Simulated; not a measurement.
Reaction (substitution at a C–C bond): `C#CCC(C)=O` + CH₃NH₂ → `C#CNC` + `CC(C)=O`

Computed with an electronic-structure code on PBE0-D4/def2-TZVP structures; ΔE is electronic, products minus reactants. CBS: MP2 limit from def2 TZ/QZ plus the TZ coupled-cluster correction, frozen cores. Functionals use def2-TZVPP. Each species was taken in one conformer, which may not be the lowest.

| level | ΔE (kcal/mol) |
| --- | --- |
| BLYP-D4 | 2.2 |
| CAM-B3LYP-D4 | 2.4 |
| PBE0 | 2.2 |
| HF/def2-QZVPP | 2.8 |

Question: What does CCSD(T)/CBS give? (Estimate.)

Answer: the program gave: +5.2 kcal/mol. The listed levels differ from it by -3.0, -2.8, -3.0, -2.4 kcal/mol.

Question: What do rigid-rotor, harmonic-oscillator terms from PBE0-D4/def2-TZVP frequencies (298.15 K, 1 bar) make of the CCSD(T)/CBS value? (Best estimate.)

Answer: The calculation gave: ΔZPE = -0.7 kcal/mol, ΔH = +4.7 kcal/mol, ΔS = 7 J/(mol·K), ΔG = +4.2 kcal/mol. Modes under 50 cm⁻¹ make the entropy rough.

Largest T1 diagnostic among the species: 0.014.

At CCSD(T), def2-SVP lies −2.3 kcal/mol from the extrapolated value and def2-TZVPP −0.2 kcal/mol. From BLYP to BHLYP (50 % exact exchange), in def2-TZVPP and without D4, ΔE moves by +0.8 kcal/mol. Leaving LDA and LC-ωPBE aside and taking each functional with its dispersion term where it has one, the values, not all of them listed here, spread over 1.6 kcal/mol, from PBE-D4 to ωB97M-V. LDA lies −1.0 kcal/mol from PBE without D4.

CCSD(T)/CBS has its own doubt, a few kJ/mol and more with outer-core shells, so smaller differences from it don't rank the levels.

Wall times of runs on species here (7 to 12 atoms): BLYP-D4/def2-TZVPP single point (4 runs), 0.9 to 2.5 s each; CAM-B3LYP-D4/def2-TZVPP single point (4 runs), 1.4 to 3.6 s each; wB97M-V/def2-TZVPP single point (4 runs), 4.1 to 13 s each; PBE0-D4/def2-TZVP vibrational analysis (4 runs), 25 s to 2.3 min each. They ran on 2 to 4 threads of Intel Xeon 6975P-C (where recorded). Some hosts were shared, and the program was a development build.
